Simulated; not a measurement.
fcc Pt, treated with LDA (PAW).

Run with plane-wave cutoff 520 eV, 18×18×18 k mesh, Fermi–Dirac smearing 0.1 eV, perturbation theory, force constants from a 6×6×6 q mesh, scalar-relativistic PAW data made under PBE.

Quasi-harmonic isothermal bulk modulus against temperature at zero pressure (zero-point motion included); the last value is withheld.

```json
[
 {"T (K)": "300", "isothermal bulk modulus (GPa)": "292.1"},
 {"T (K)": "400", "isothermal bulk modulus (GPa)": "286.7"},
 {"T (K)": "500", "isothermal bulk modulus (GPa)": "281.0"},
 {"T (K)": "600", "isothermal bulk modulus (GPa)": "275.3"},
 {"T (K)": "700", "isothermal bulk modulus (GPa)": "269.3"},
 {"T (K)": "800", "isothermal bulk modulus (GPa)": "?"}
]
```

Fit a straight line to the rows shown and predict the value at 800 K.

Means: 500 K and 280.88 GPa. Σ(T − T̄)(y − ȳ) = -5700.0 and Σ(T − T̄)² = 100000, so the slope is -0.057 GPa/K. At 800 K: 280.88 + (-0.057) × 300 = 263.8 GPa. The run gives 263.2 GPa.

Anharmonicity beyond the change of volume is left out.

The program is an electronic-structure code.
